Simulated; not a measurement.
The multiplicity was assumed; other spin states weren't computed.

B3LYP has the VWN-RPA correlation part, as in Gaussian. 

Cartesian coordinates (Å):
```xyz
19

Ti     0.0001    -0.0002    -0.0001
O      2.0669    -0.0257     0.0160
H      2.6357    -0.7658     0.3172
H      2.6845     0.6940    -0.2336
O     -2.0666     0.0251    -0.0164
H     -2.6356     0.7657    -0.3165
H     -2.6842    -0.6940     0.2349
O     -0.0361     2.0666     0.0013
H      0.1916     2.6779    -0.7309
H     -0.3265     2.6414     0.7412
O      0.0365    -2.0670    -0.0013
H      0.3267    -2.6420    -0.7412
H     -0.1921    -2.6782     0.7307
O      0.0464     0.0609     2.0653
H      0.7955     0.3662     2.6201
H     -0.6704    -0.1656     2.6951
O     -0.0461    -0.0615    -2.0655
H      0.6700     0.1667    -2.6954
H     -0.7961    -0.3643    -2.6205
```
Charge +3, spin multiplicity 2.

### Question
Estimate the charge on the central atom (Mulliken), highest occupied spin orbital and total energy that B3LYP-D3(BJ)/def2-TZVP // r2SCAN-D4/def2-SVP returns for this input.

### Answer

* **charge on the central atom (Mulliken)**: 1.33 e
* **highest occupied spin orbital**: -20.12 eV
* **total energy**: -35575.14 eV
